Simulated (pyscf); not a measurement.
H₂O + F–HfH(F)–F → HO–Hf(F)(F)–F + H₂, a four-centre exchange (singlet surface; H–O, H–Hf broken, Hf–O, H–H formed). PySCF, gas phase, ωB97X-D3(BJ)/def2-SVP geometries. Energies in kcal/mol from the separated reactants.

Small-basis levels: PySCF, no dispersion term, spherical d functions. 

Task: In single points SVWN5/6-31G*+LANL2DZ puts the saddle at -25.1 kcal/mol and the reaction energy at -45.3 kcal/mol. Should these be trusted to within a few kcal/mol? Compare with ωB97M-D3(BJ)/def2-TZVP.

Result: ωB97M-D3(BJ)/def2-TZVP gives ΔE‡ = -5.6 kcal/mol and ΔE = -37.1 kcal/mol. SVWN5/6-31G*+LANL2DZ lies 19.5 kcal/mol under it in the barrier and 8.2 kcal/mol under it in the reaction energy, so on this step it does not hold to within 3.0 kcal/mol. ωB97M-D3(BJ)/def2-TZVP has limits of its own. On the reactant side the descent ends in an adduct with a Hf–O contact, 20.8 kcal/mol under the separated species and 12.8 kcal/mol under the saddle at ωB97X-D3(BJ)/def2-TZVP. At ωB97M-D3(BJ) the saddle lies under the separated reactants, which points to a path from their complex (located at ωB97X-D3(BJ) alone). What is counted as formed (Hf–O) is already present as a longer contact in the reactant adduct; forming that adduct is a step of its own. At the saddle there is also a short H–Hf contact that neither side keeps. At ωB97X-D3(BJ)/def2-TZVP the barrier from the zero used here is -8.0 kcal/mol. This is the saddle that the search found; another between the same sides may lie lower. In the def2 sets elements past Kr carry core potentials, without spin-orbit coupling.
